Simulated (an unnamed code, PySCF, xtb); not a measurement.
Protons, H atoms and electrons added to or taken from CC(=O)O. Gas-phase values, no solvent. One relaxed conformer stands for each flexible species; it need not be the lowest. Strings in code marks are SMILES.

Quantity: proton affinity at 298 K, in eV. Thermal and zero-point terms are GFN2-xTB rigid-rotor harmonic values (xtb).

Level 1: frozen-core CCSD(T)/cc-pVTZ // B3LYP-D3(BJ)/def2-TZVP (unnamed code)
Level 2: frozen-core MP2/cc-pVTZ // B3LYP-D3(BJ)/def2-TZVP (unnamed code)
Level 3: BP86/6-31G* // B3LYP-D3(BJ)/def2-TZVP (PySCF)
Level 4: HF/STO-3G // B3LYP-D3(BJ)/def2-TZVP (PySCF)

| species | level 2 | level 3 | level 4 |
|---|---|---|---|
| proton added at O3: `[H]/[O+]=C(\C)O` (O–C–O–H torsion 0°) | 8.23 | 8.31 | 10.60 |

Problem. What does level 1 give for each?

Solution. 
- proton added at O3: `[H]/[O+]=C(\C)O` (O–C–O–H torsion 0°): 8.34
